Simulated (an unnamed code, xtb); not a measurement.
# Isomers of C2HCl2F2 in order of energy

5 gas-phase structures of C2HCl2F2, found in a search over its isomers (lower ones may exist). Each was relaxed with GFN2-xTB; where two conformers were screened, the lower at r2SCAN-D4/def2-SVP is listed:

A. `F[C](Cl)[C@H](F)Cl`, a doublet
B. `F[C](F)C(Cl)Cl`, a doublet
C. `F[CH]C(F)(Cl)Cl`, a doublet
D. `FC(F)(Cl)[CH]Cl`, a doublet
E. `FC(F)[C](Cl)Cl`, a doublet

Question: Make a reasoned guess at their ranking by r2SCAN-D4/def2-SVP single-point energy.

Answer: Calculated order at r2SCAN-D4/def2-SVP: D (0.0), E (10.8), A (35.2), B (39.2), C (54.1) kJ/mol. Less than 1 kcal/mol parts A and B, so the order within that pair means little.

Energies above the lowest of each column, in kJ/mol; the last columns are at PBE0-D3(BJ)/def2-SVP geometries and were run for some of them only (a dash: not run or not comparable):

```csv
structure,GFN2-xTB,HF/STO-3G,r2SCAN-D4/def2-SVP,PBE0-D3(BJ)/def2-SVP,CCSD(T)/def2-SVP + ΔMP2/def2-TZVPP
D,13.9,4.7,0.0,0.0,0.0
E,0.0,28.0,10.8,7.7,1.3
A,26.2,10.5,35.2,33.2,–
B,45.1,0.0,39.2,32.1,29.4
C,57.3,24.2,54.1,–,–
```

CCSD(T)/def2-SVP + ΔMP2/def2-TZVPP puts D lowest of those it was run on, with E within 1 kcal/mol; HF/STO-3G picks B. Flexible structures stand in one conformer each, not always the lowest. Frequencies (PBE0-D3(BJ)/def2-SVP) were run for B, D, E alone. Open shells are spin-unrestricted. ΔMP2 is the change of the MP2 energy from the smaller to the larger basis.

Over these structures GFN2-xTB departs from r2SCAN-D4/def2-SVP by 8.5 kJ/mol on average once a common shift is removed. The r2SCAN-D4/def2-SVP energy: about 1.1 s on a shared host. (unnamed code, xtb 6.7.1.)

Hardware for the timed runs behind this: 2 threads of AMD EPYC 9R45 (Zen 5). The machines were shared, and the unnamed code was a development build.
